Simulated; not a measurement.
Input file for the program: R-CCSD(T)/aug-cc-pVTZ on H2O (SMILES O).

Input:
```yaml
crystal:
  periodic: [false, false, false]
  atoms:
    - {symbol: O, position_ang: [-0.97527621, -0.18889360, 3.33410794]}
    - {symbol: H, position_ang: [-0.06047313, -0.48330339, 3.40089211]}
    - {symbol: H, position_ang: [-1.41539668, -0.86873935, 2.81233372]}
basis:
  gaussian:
    orbitals: aug-cc-pVTZ
magnetization: {spin_polarized: false}
correlation: {method: ccsd_t, electrons: outside_noble_gas}
scf: {lower_state_search: off}
```

The log:

```
WARN dft: RAYON_NUM_THREADS=1 ignored (pool sized by the plan → 1); use --threads N
Functional definition: HF
these checks for a lower state are left out or cut short: stability, starts, cluster_reference, orbital_swaps, neighbouring_geometries, increment
integrals: 0.08 GiB planned
531 factors; integrals over basis functions are off by at most 1.1e-3 eV
mean field: 0.10 GiB planned
mean field evaluation 1: about -2067.8258 eV, gradient 3.4e1 eV
mean field evaluation 2: about -2067.8257 eV, gradient 3.4e1 eV
mean field evaluation 4: about -2069.6945 eV, gradient 1.4e0 eV
mean field evaluation 8: about -2069.7022 eV, gradient 4.5e-5 eV
mean field -2069.70221674 eV, -76.0601535707 hartree, gradient 2.5e-6 eV, S^2 0.000000; 0 other end points of the search recorded, 0 dependent functions left out
1 core orbitals not correlated
reference -2069.70221674 eV, -76.0601535707 hartree; 4, 4 occupied and 87, 87 virtual orbitals, 531 factors
second order -7.31484728 eV of doubles, -0.00000000 eV of singles
coupled cluster: 0.20 GiB planned
cycle   1  -7.27286057 eV  change    4.2e-2 eV  update   4.8e-2
cycle   2  -7.41108012 eV  change   -1.4e-1 eV  update   1.3e-2
cycle   3  -7.44586154 eV  change   -3.5e-2 eV  update   6.2e-3
cycle   4  -7.44155738 eV  change    4.3e-3 eV  update   1.2e-3
cycle   5  -7.44146819 eV  change    8.9e-5 eV  update   4.6e-4
cycle   6  -7.44155283 eV  change   -8.5e-5 eV  update   1.2e-4
cycle   7  -7.44149031 eV  change    6.3e-5 eV  update   3.8e-5
cycle   8  -7.44148377 eV  change    6.5e-6 eV  update   1.1e-5
cycle   9  -7.44148298 eV  change    7.9e-7 eV  update   3.4e-6
perturbative correction -0.23631616 eV, -0.0086844586 hartree
Total energy: -2077.38001588 eV, -76.3423074850 hartree
Checks for a lower state left out: stability, starts, cluster_reference, orbital_swaps, neighbouring_geometries, increment
```

The run converged.

Cost: roughly 1.2 core-seconds.
